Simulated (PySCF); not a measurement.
**C₄H₉P: a tour of settings**

Which settings matter for C₄H₉P (`CPC1CC1`)?

Programs: PySCF 2.14.0, with density-fitted response routines of our own. Each step states its level of theory. These are calculated values for one molecule, in the gas phase or a continuum, unless marked as measured. Atoms count from 0, in the outputs and in this text.

**1. The starting structure**

14 atoms, charge 0, multiplicity 1; geometry from: GFN2-xTB.

Bonds of the start (Å): C0–P1 1.85, P1–C2 1.84, C2–C3 1.50, C3–C4 1.49, C4–C2 1.50, C0–H5 1.09, C0–H6 1.09, C0–H7 1.09, P1–H8 1.40, C2–H9 1.09, C3–H10 1.08, C3–H11 1.08, C4–H12 1.08, C4–H13 1.08.

**2. NMR shieldings: mPW1PW91/pcseg-1 in dichloromethane**

Job settings and geometry (Å):

```
{"job": {"kind": "nmr", "xc": "mPW1PW91", "basis": "pcseg-1", "solvent": "dichloromethane", "pop": true}, "charge": 0, "multiplicity": 1}
C      2.194372    -0.230338     0.390980
P      0.878040     1.059941     0.206710
C     -0.459658    -0.029684    -0.427098
C     -1.867765     0.491383    -0.442156
C     -1.473581    -0.546296     0.554792
H      3.152109     0.259308     0.556159
H      1.964749    -0.844969     1.260708
H      2.254358    -0.862724    -0.493398
H      1.293475     1.491369    -1.062902
H     -0.168258    -0.695839    -1.234100
H     -2.040361     1.495343    -0.083787
H     -2.507339     0.207279    -1.264803
H     -1.380297    -0.241054     1.587327
H     -1.840524    -1.554191     0.429402
```

Method: GIAO mPW1PW91/pcseg-1 NMR shielding, non-relativistic, IEF-PCM dichloromethane.

Command:

```console
OMP_NUM_THREADS=1 python probes_run.py task.json out
```

One launch serves the whole session: the jobs run in the order shown.

Output:

```text
coarse grid: 11552 points
cycle   1  E = -499.0386096462  dE =  4.855e-01  |g| = 3.135e-01  |ddm| = 3.605e+00
cycle   2  E = -499.0345449712  dE =  4.065e-03  |g| = 3.471e-01  |ddm| = 6.751e-01
cycle   3  E = -499.0667420667  dE = -3.220e-02  |g| = 2.441e-02  |ddm| = 3.316e-01
cycle   4  E = -499.0668601365  dE = -1.181e-04  |g| = 1.291e-02  |ddm| = 5.020e-02
cycle   5  E = -499.0669004280  dE = -4.029e-05  |g| = 3.758e-03  |ddm| = 1.579e-02
cycle   6  E = -499.0669040487  dE = -3.621e-06  |g| = 6.504e-04  |ddm| = 4.781e-03
final grid: 105112 points
cycle   7  E = -499.0983639501  dE = -2.516e-05  |g| = 5.703e-03  |ddm| = 2.430e-02
cycle   8  E = -499.0983607175  dE =  3.233e-06  |g| = 6.771e-03  |ddm| = 1.205e-02
cycle   9  E = -499.0983727721  dE = -1.205e-05  |g| = 2.085e-04  |ddm| = 6.348e-03
cycle  10  E = -499.0983727796  dE = -7.525e-09  |g| = 1.448e-04  |ddm| = 4.398e-04
cycle  11  E = -499.0983727850  dE = -5.423e-09  |g| = 2.647e-05  |ddm| = 1.690e-04
cycle  12  E = -499.0983727852  dE = -1.864e-10  |g| = 5.901e-06  |ddm| = 4.020e-05
converged SCF energy = -499.0983727852

GIAO shielding tensors (ppm)
atom      isotropic    diamagn.    paramagn.     s11        s22        s33       span
  0 C      186.937     252.462     -65.526    172.818    189.535    198.457     25.639
  1 P      414.087     967.539    -553.453    341.323    419.668    481.269    139.945
  2 C      185.538     251.695     -66.157    150.684    177.154    228.775     78.091
  3 C      189.488     253.694     -64.206    159.302    188.330    220.832     61.530
  4 C      188.650     251.686     -63.036    155.154    188.357    222.440     67.286
  5 H       30.659      29.074       1.586     25.719     27.350     38.909     13.190
  6 H       30.518      31.282      -0.764     25.869     28.960     36.725     10.856
  7 H       30.174      31.264      -1.090     25.283     28.529     36.710     11.426
  8 H       27.954      30.663      -2.709     22.994     26.732     34.136     11.142
  9 H       30.872      32.843      -1.971     23.591     28.666     40.359     16.768
 10 H       31.519      31.180       0.339     25.240     28.885     40.433     15.193
 11 H       31.081      30.693       0.388     25.176     26.568     41.500     16.324
 12 H       31.618      31.343       0.275     25.891     28.682     40.281     14.390
 13 H       31.089      30.958       0.132     25.444     26.477     41.346     15.902
```

Run time: 10 s. Hardware: 1 thread of AMD EPYC 7R43, shared host; peak memory 0.62 GiB.

No reference compound was run at this level, so shieldings alone are listed. Atoms listed in one row are averaged.

| atoms | environment | σ (ppm) |
| --- | --- | --- |
| C2 | three-membered-ring carbon | 185.5 |
| C0 | methyl carbon bonded to P | 186.9 |
| C3, C4 | three-membered-ring carbon | 189.1 |
| H8 | hydrogen on a phosphorus bonded to 2 C | 27.95 |
| H5, H6, H7 | hydrogen on a methyl carbon bonded to P | 30.45 |
| H9 | hydrogen on a three-membered-ring carbon | 30.87 |
| H11, H13 | hydrogen on a three-membered-ring carbon | 31.09 |
| H10, H12 | hydrogen on a three-membered-ring carbon | 31.57 |
| P1 | phosphorus bonded to 2 C, H | 414.1 |

Charges from the same density, by scheme (e):

| atoms | Mulliken | IAO | Hirshfeld | ESP fit |
| --- | --- | --- | --- | --- |
| C0 | -0.48 | -0.60 | -0.16 | -0.21 |
| P1 | 0.17 | 0.32 | 0.09 | -0.33 |
| C2 | -0.42 | -0.32 | -0.09 | 0.09 |
| C3, C4 | -0.21 | -0.29 | -0.09 | -0.35 |

Mayer bond orders: C0–P1 0.99, P1–C2 0.96, C2–C3 0.96, C3–C4 0.98, C4–C2 0.95.

Ring of atoms C2, C3, C4: NICS(0) -44.7, NICS(1) -8.8, NICS(1)zz -23.4 ppm (means of both faces).

In rings of three or four atoms NICS is ruled by the nearby σ bonds, so it says little on aromaticity.

**3. J couplings: PBE0/aug-cc-pVDZ**

Same as in step 2 but for these lines:

```diff
@@ -1,2 +1,2 @@
-{"job": {"kind": "nmr", "xc": "mPW1PW91", "basis": "pcseg-1", "solvent": "dichloromethane", "pop": true}, "charge": 0, "multiplicity": 1}
+{"job": {"kind": "j", "xc": "PBE0", "basis": "aug-cc-pVDZ"}, "charge": 0, "multiplicity": 1}
 C      2.194372    -0.230338     0.390980
```

Level: PBE0/aug-cc-pVDZ indirect spin-spin coupling, non-relativistic, gas phase.

Output:

```text
coarse grid: 11552 points
cycle   1  E = -498.8047748576  dE =  5.158e-01  |g| = 3.553e-01  |ddm| = 9.556e+00
cycle   2  E = -498.7940214227  dE =  1.075e-02  |g| = 4.146e-01  |ddm| = 1.935e+00
cycle   3  E = -498.8402972751  dE = -4.628e-02  |g| = 3.540e-02  |ddm| = 9.827e-01
cycle   4  E = -498.8405682967  dE = -2.710e-04  |g| = 1.866e-02  |ddm| = 1.181e-01
cycle   5  E = -498.8406575441  dE = -8.925e-05  |g| = 4.457e-03  |ddm| = 4.176e-02
cycle   6  E = -498.8406627827  dE = -5.239e-06  |g| = 1.018e-03  |ddm| = 1.217e-02
final grid: 105112 points
cycle   7  E = -498.8518363398  dE = -2.567e-05  |g| = 9.032e-03  |ddm| = 2.034e-01
cycle   8  E = -498.8518248760  dE =  1.146e-05  |g| = 1.119e-02  |ddm| = 5.218e-02
cycle   9  E = -498.8518581398  dE = -3.326e-05  |g| = 5.211e-04  |ddm| = 2.639e-02
cycle  10  E = -498.8518582099  dE = -7.004e-08  |g| = 2.016e-04  |ddm| = 1.452e-03
cycle  11  E = -498.8518582201  dE = -1.023e-08  |g| = 4.490e-05  |ddm| = 4.796e-04
cycle  12  E = -498.8518582207  dE = -5.629e-10  |g| = 1.249e-05  |ddm| = 1.387e-04
converged SCF energy = -498.8518582207

Indirect spin-spin couplings (Hz)
  i      j    bonds     total        FC       PSO       DSO        SD
  0 C    1 P    1     -5.524   -10.512    -0.781     0.151     5.617
  0 C    2 C    2     -0.795    -0.706    -0.119     0.031         -
  0 C    3 C    3      3.243     3.371    -0.055    -0.073         -
  0 C    4 C    3     -0.210    -0.188    -0.006    -0.016         -
  0 C    5 H    1    139.868   138.075     1.121     0.672         -
  0 C    6 H    1    145.327   143.551     1.079     0.697         -
  0 C    7 H    1    146.087   144.358     1.021     0.709         -
  0 C    8 H    2     -3.296    -3.275     0.043    -0.064         -
  0 C    9 H    3      2.379     2.302    -0.036     0.113         -
  0 C   10 H    4     -0.491    -0.307     0.117    -0.301         -
  0 C   11 H    4      0.504     0.625     0.162    -0.283         -
  0 C   12 H    4     -0.206    -0.183     0.017    -0.040         -
  1 P    2 C    1      4.864     2.330    -2.450     0.239     4.746
  1 P    3 C    2     10.457    11.094    -0.681    -0.021     0.065
  1 P    4 C    2     12.186    12.684    -0.604    -0.018     0.124
  1 P    5 H    2      3.782     3.621     0.075    -0.271     0.357
  1 P    6 H    2      4.264     4.135     0.017    -0.239     0.351
  1 P    7 H    2     -5.631    -4.132    -0.870    -0.305    -0.323
  1 P    8 H    1    141.289   139.498     2.652     0.615    -1.477
  1 P    9 H    2     -7.689    -5.997    -1.090    -0.289    -0.313
  1 P   10 H    3     10.860    11.051    -0.182     0.120    -0.130
  1 P   11 H    3      4.446     4.860     0.067    -0.557     0.075
  1 P   12 H    3     10.655    10.887    -0.236     0.132    -0.130
  1 P   13 H    3      4.594     4.989     0.083    -0.561     0.083
  2 C    3 C    1     41.659    42.116    -0.677     0.221         -
  2 C    4 C    1     41.624    42.067    -0.665     0.222         -
  2 C    5 H    3      9.544     9.758     0.152    -0.367         -
  2 C    6 H    3      0.412     0.410    -0.070     0.072         -
  2 C    7 H    3      4.015     3.897    -0.116     0.234         -
  2 C    8 H    2     -3.698    -3.694    -0.106     0.102         -
  2 C    9 H    1    158.464   156.860     0.461     1.143         -
  2 C   10 H    2     -3.039    -3.143     0.324    -0.220         -
  2 C   11 H    2     -2.593    -2.658     0.317    -0.252         -
  2 C   12 H    2     -2.924    -3.028     0.317    -0.212         -
  2 C   13 H    2     -2.632    -2.706     0.323    -0.249         -
  3 C    4 C    1     54.214    54.769    -0.742     0.186         -
  3 C    5 H    4      0.937     1.102     0.177    -0.343         -
  3 C    6 H    4     -0.348    -0.221     0.111    -0.238         -
  3 C    7 H    4     -0.295    -0.173     0.102    -0.224         -
  3 C    8 H    3     -0.079     0.010     0.037    -0.126         -
  3 C    9 H    2     -2.636    -2.646     0.271    -0.261         -
  3 C   10 H    1    151.978   150.487     0.612     0.880         -
  3 C   11 H    1    149.644   148.132     0.669     0.843         -
  3 C   12 H    2     -2.620    -2.618     0.314    -0.315         -
  3 C   13 H    2     -2.986    -2.953     0.324    -0.357         -
  4 C    5 H    4     -0.265    -0.140     0.164    -0.290         -
  4 C    8 H    3      7.363     7.678     0.121    -0.436         -
  4 C    9 H    2     -1.953    -1.974     0.275    -0.254         -
  4 C   10 H    2     -2.668    -2.658     0.310    -0.320         -
  4 C   11 H    2     -3.040    -3.007     0.325    -0.358         -
  4 C   12 H    1    152.185   150.677     0.615     0.893         -
  4 C   13 H    1    149.408   147.902     0.654     0.851         -
  5 H    6 H    2    -13.538   -13.372     2.350    -2.516         -
  5 H    7 H    2    -12.016   -11.795     2.367    -2.588         -
  5 H    8 H    3      1.264     1.264     0.295    -0.295         -
  5 H    9 H    4     -0.689    -0.267     0.792    -1.213         -
  5 H   10 H    5     -0.606    -0.066     0.600    -1.139         -
  5 H   11 H    5     -0.155     0.288     0.777    -1.220         -
  5 H   12 H    5     -0.198     0.170     0.512    -0.881         -
  5 H   13 H    5     -0.342     0.029     0.752    -1.123         -
  6 H    7 H    2    -11.832   -11.649     2.292    -2.475         -
  6 H    8 H    3     10.321    11.620     1.288    -2.586         -
  6 H    9 H    4     -0.164    -0.134     0.232    -0.262         -
  6 H   10 H    5     -0.402    -0.002     0.533    -0.933         -
  6 H   11 H    5     -0.320     0.020     0.719    -1.058         -
  6 H   12 H    5      0.253    -0.003    -0.514     0.770         -
  7 H    8 H    3      4.651     4.333    -0.058     0.376         -
  7 H    9 H    4      0.645    -0.049    -1.197     1.891         -
  7 H   10 H    5     -0.500    -0.037     0.671    -1.134         -
  7 H   11 H    5     -0.306    -0.088     0.481    -0.698         -
  7 H   12 H    5     -0.172     0.088     0.485    -0.745         -
  8 H    9 H    3      3.525     3.184    -0.129     0.470         -
  8 H   10 H    4     -0.585    -0.358     0.119    -0.345         -
  8 H   11 H    4     -0.308    -0.105     0.510    -0.714         -
  8 H   12 H    4     -1.420    -0.304     0.734    -1.850         -
  8 H   13 H    4      0.603     1.266     0.930    -1.594         -
  9 H   10 H    3      2.995     3.694     1.945    -2.644         -
  9 H   11 H    3      6.189     6.053     0.297    -0.161         -
  9 H   12 H    3      2.937     3.627     1.939    -2.629         -
  9 H   13 H    3      5.958     5.816     0.290    -0.148         -
 10 H   11 H    2     -5.890    -5.373     2.388    -2.906         -
 10 H   12 H    3      6.424     6.283     0.353    -0.212         -
 10 H   13 H    3      2.896     3.635     2.028    -2.768         -
 11 H   12 H    3      2.900     3.637     2.025    -2.762         -
 11 H   13 H    3      5.893     5.897     0.470    -0.474         -
 12 H   13 H    2     -5.712    -5.205     2.363    -2.870         -
```

Wall time 23 s (1 thread of AMD EPYC 7R43, shared host); peak memory 0.82 GiB.

The basis is not made for couplings: without tight functions at the nuclei these values are rough.

Couplings of 1 Hz or more, nine at most for each number of bonds, with means over like pairs (isotopes 13C, 1H, 31P):

| pair | bonds | J (Hz) | Fermi contact (Hz) | dihedral (°) |
| --- | --- | --- | --- | --- |
| C2–H9 | 1 | 158.5 | 156.9 | – |
| C3–H10 | 1 | 152.1 | 150.6 | – |
| C3–H11 | 1 | 149.5 | 148.0 | – |
| C0–H5 | 1 | 143.8 | 142.0 | – |
| P1–H8 | 1 | 141.3 | 139.5 | – |
| C3–C4 | 1 | 54.2 | 54.8 | – |
| C2–C3 | 1 | 41.6 | 42.1 | – |
| C0–P1 | 1 | -5.5 | -10.5 | – |
| P1–C2 | 1 | 4.9 | 2.3 | – |
| H5–H6 | 2 | -12.5 | -12.3 | – |
| P1–C3 | 2 | 11.3 | 11.9 | – |
| P1–H9 | 2 | -7.7 | -6.0 | – |
| H10–H11 | 2 | -5.8 | -5.3 | – |
| C2–H8 | 2 | -3.7 | -3.7 | – |
| C0–H8 | 2 | -3.3 | -3.3 | – |
| C3–H13 | 2 | -3.0 | -3.0 | – |
| C2–H10 | 2 | -3.0 | -3.1 | – |
| C3–H12 | 2 | -2.6 | -2.6 | – |
| P1–H10 | 3 | 10.8 | 11.0 | 0 |
| H10–H12 | 3 | 6.4 | 6.3 | 0 |
| H9–H11 | 3 | 6.1 | 5.9 | -2 |
| H11–H13 | 3 | 5.9 | 5.9 | 0 |
| H5–H8 | 3 | 5.4 | 5.7 | – |
| C2–H5 | 3 | 4.7 | 4.7 | – |
| P1–H11 | 3 | 4.5 | 4.9 | 144 |
| C3–H8 | 3 | 3.6 | 3.8 | – |
| H8–H9 | 3 | 3.5 | 3.2 | 48 |
| H8–H10 | 4 | -1.0 | -0.3 | – |

The spin-dipole term was solved for some atoms only; pairs without it lack that part.

(Continued in part 2 of 2.)
